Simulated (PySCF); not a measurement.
Isomers of C3H5FS. Level of theory: PySCF, PBE0-D3(BJ)/def2-SVP geometry optimisation, gas phase. One conformer each; no zero-point energy, no entropy. No frequencies were run at this level. Point groups hold within 0.08 Å.

Question: Order them by energy at this level, lowest first, and give relative energies in kJ/mol.
A. `[F:1][CH:2]1[CH2:3][S:4][CH2:5]1` with F1–C2–C3–S4 -146°, C2–C3–S4–C5 20°, C3–S4–C5–C2 -20°, F1–C2–C5–S4 146°
B. `[CH3:1][C:2](=[S:3])[CH2:4][F:5]` with C1–C2–C4–F5 -1°
C. `C[C@@]1(F)CS1`
D. `[CH3:1][S:2]/[CH:3]=[CH:4]\[F:5]` with C1–S2–C3–C4 2°
E. `[F:1][C@H:2]1[CH2:3][CH2:4][S:5]1` with F1–C2–C3–C4 134°, C2–C3–C4–S5 -15°, C3–C4–S5–C2 12°, F1–C2–S5–C4 -131°
F. `[F:1][C@@H:2]1[CH2:3][C@H:4]1[SH:5]` with C3–C4–S5–H 146°
G. `[F:1][CH2:2][CH2:3][CH:4]=[S:5]` with F1–C2–C3–C4 -62°, C2–C3–C4–S5 -126°
H. `[CH3:1][S:2]/[CH:3]=[CH:4]/[F:5]` with C1–S2–C3–C4 180°
I. `[F:1][CH2:2][C@H:3]1[CH2:4][S:5]1` with F1–C2–C3–C4 83°

Answer: C (0.0), A (12.8), E (14.7), B (16.1), I (18.6), G (37.6), D (47.4), F (52.7), H (56.8).

As drawn, the lowest has a three-membered ring, which the highest lacks; the highest has a C=C bond outside aromatic rings, which the lowest lacks. Neighbours about 10 kJ/mol apart or less (FC1CSC1 and F[C@H]1CCS1; F[C@H]1CCS1 and CC(=S)CF; CC(=S)CF and FC[C@H]1CS1; FCCC=S and CS/C=C\F; others) can change places with a better method, another conformer or zero-point energy. CS/C=C\F and CS/C=C/F are stereoisomers, 9.4 kJ/mol apart in the conformers taken.

| SMILES | E (Eh) | E rel (kJ/mol) | dipole (D) | point group | A, B, C (MHz) |
| --- | --- | --- | --- | --- | --- |
| C[C@@]1(F)CS1 | -614.68571 | 0.0 | 2.18 | C1 | 6022, 3499, 3097 |
| FC1CSC1 | -614.68084 | 12.8 | 0.42 | Cs | 9926, 2912, 2417 |
| F[C@H]1CCS1 | -614.68013 | 14.7 | 2.48 | C1 | 6544, 3875, 2661 |
| CC(=S)CF | -614.67960 | 16.1 | 1.08 | Cs | 7915, 2493, 1942 |
| FC[C@H]1CS1 | -614.67862 | 18.6 | 0.38 | C1 | 11317, 2258, 2031 |
| FCCC=S | -614.67139 | 37.6 | 2.03 | C1 | 13437, 1664, 1577 |
| CS/C=C\F | -614.66768 | 47.4 | 0.38 | near Cs | 6820, 3023, 2124 |
| F[C@@H]1C[C@H]1S | -614.66564 | 52.7 | 0.22 | C1 | 10539, 2212, 1988 |
| CS/C=C/F | -614.66406 | 56.8 | 1.80 | Cs | 15053, 1685, 1531 |

Cost: 9 timed runs behind this (PBE0-D3(BJ)/def2-SVP geometry optimisation; inputs of 10 atoms) took 12 to 41 s of wall time each (median 24 s), on one thread of Arm Neoverse V2 (where recorded). Some hosts were shared with other jobs.
